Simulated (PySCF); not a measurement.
**From orbital energies to excitation energies**

C₄H₇F.
SMILES with atom numbers: `[F:1][CH2:2][CH:3]1[CH2:4][CH2:5]1` (hydrogens: H6, H7 on C2; H8 on C3; H9, H10 on C4; H11, H12 on C5)

Cartesian coordinates in Å at the GFN2-xTB level; atoms count from 1:
```xyz
12
C4H7F angstrom
F      2.280    0.872    0.000
C      1.410   -0.158    0.289
C      0.149   -0.029   -0.521
C     -1.109   -0.671   -0.019
C     -0.977    0.819   -0.010
H      1.205   -0.102    1.363
H      1.947   -1.085    0.057
H      0.326   -0.035   -1.589
H     -1.068   -1.192    0.926
H     -1.768   -1.129   -0.739
H     -0.845    1.313    0.940
H     -1.549    1.395   -0.721
```

Method: PySCF, TDDFT CAM-B3LYP/def2-SVPD, vertical, gas phase, core orbitals frozen in the response.

Orbital energies (eV): HOMO-3 -11.46, HOMO-2 -11.13, HOMO-1 -10.18, HOMO -9.93, LUMO 1.51, LUMO+1 1.92, LUMO+2 2.03.

Computed singlets:

```json
{"state": "S1", "E (eV)": "8.35", "f": "0.0097"}
{"state": "S2", "E (eV)": "8.52", "f": "0.0028"}
{"state": "S3", "E (eV)": "8.70", "f": "0.011"}
{"state": "S4", "E (eV)": "8.83", "f": "0.048"}
{"state": "S5", "E (eV)": "8.93", "f": "0.0060"}
{"state": "S6", "E (eV)": "8.98", "f": "0.010"}
{"state": "S7", "E (eV)": "9.11", "f": "0.030"}
{"state": "S8", "E (eV)": "9.31", "f": "0.049"}
```

Which orbital pair leads each of S1, S2, S3, S4, S5 and S7, and how does its energy difference Δε compare with the excitation energy?

```
state  leading configuration  weight  Δε (eV)  E (eV)  E − Δε (eV)       f  other configurations
   S1              HOMO→LUMO    0.85    11.44    8.35        -3.09  0.0097            H→L+2 (9%)
   S2            HOMO-1→LUMO    0.85    11.69    8.52        -3.17  0.0028                     –
   S3            HOMO→LUMO+2    0.71    11.96    8.70        -3.26   0.011           H→L+1 (10%)
   S4            HOMO→LUMO+1    0.82    11.84    8.83        -3.01   0.048           H→L+2 (10%)
   S5          HOMO-1→LUMO+2    0.82    12.21    8.93        -3.28  0.0060                     –
   S7          HOMO-1→LUMO+1    0.79    12.10    9.11        -2.99   0.030                     –
```

E − Δε runs from -3.28 to -2.99 eV. By orbital difference alone the order would be S1, S2, S4, S3, S7, S5.

H and L stand for HOMO and LUMO. The other states: S6 8.98 eV, f 0.010, H→L+3 (78%); S8 9.31 eV, f 0.049, H-1→L+3 (74%).

Which computed triplets share their leading configuration (75% or more) with a singlet, and how far apart are the partners?

```json
{"configuration": "HOMO→LUMO", "triplet": "T1", "E(T) (eV)": "8.18", "singlet": "S1", "E(S) (eV)": "8.35", "E(S) − E(T) (eV)": "+0.17"}
```

The 3 triplets are Tamm–Dancoff values, the singlets full response.

Summed over the main configurations (up to three a state, each over 8%) of all 8 singlets, the electron leaves HOMO with weight 3.45 and HOMO-1 with weight 3.20.

On one thread of an x86-64 server, no GPU, on a shared host, this took 21 s of wall time.

One conformer stands for the species.
